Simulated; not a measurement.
The input, for the program:

```yaml
crystal:
  periodic: [false, false, false]
  atoms:
    - {symbol: Si, position_ang: [0.000000, 0.000000, 0.000000]}
    - {symbol: Al, position_ang: [0.000000, 0.000000, 2.170000]}
basis:
  gaussian: {orbitals: cc-pVDZ}
magnetization: {spin_polarized: false, initial_magnetization: 1}
correlation: {method: ccsdt_q, electrons: outside_noble_gas}
```

```sh
$ dft run in.yaml --threads 1 --pin off --events-out ev --progress --plain --max-ram 2393MiB
```

**Question.** Roughly how long does this take on 1 thread of Arm Neoverse V1, shared host, and how much host memory?

**Answer.** 16 s wall and 0.18 GiB.

```
661 factors; integrals over basis functions are off by at most 1.4e-7 eV
mean field evaluation 1: about -14440.7304 eV, gradient 6.7e0 eV
mean field evaluation 2: about -14440.8336 eV, gradient 6.8e0 eV
mean field evaluation 4: about -14441.1833 eV, gradient 8.9e-1 eV
mean field evaluation 8: about -14441.1962 eV, gradient 1.3e-2 eV
mean field evaluation 16: about -14441.2316 eV, gradient 6.6e-1 eV
mean field evaluation 32: about -14441.1951 eV, gradient 2.0e-1 eV
mean field evaluation 64: about -14439.9779 eV, gradient 1.2e1 eV
mean field evaluation 96: about -14441.2551 eV, gradient 1.0e-1 eV
mean field evaluation 128: about -14440.4355 eV, gradient 7.2e0 eV
mean field evaluation 160: about -14440.8737 eV, gradient 4.3e0 eV
...
cycle  18  -4.73422205 eV  change   -9.6e-6 eV  update   4.0e-5
cycle  19  -4.73423926 eV  change   -1.7e-5 eV  update   2.4e-5
cycle  20  -4.73423128 eV  change    8.0e-6 eV  update   1.5e-5
cycle  21  -4.73421778 eV  change    1.4e-5 eV  update   9.2e-6
cycle  22  -4.73421665 eV  change    1.1e-6 eV  update   6.1e-6
cycle  23  -4.73421908 eV  change   -2.4e-6 eV  update   4.4e-6
cycle  24  -4.73422034 eV  change   -1.3e-6 eV  update   3.1e-6
cycle  25  -4.73422557 eV  change   -5.2e-6 eV  update   2.0e-6
cycle  26  -4.73422592 eV  change   -3.5e-7 eV  update   1.2e-6
cycle  27  -4.73422582 eV  change    9.8e-8 eV  update   7.6e-7
perturbative correction -0.03378764 eV, -0.0012416729 hartree
Total energy: -14445.96424995 eV, -530.8793943595 hartree
```

For the same geometry and basis full CI lies 4.6 meV lower.
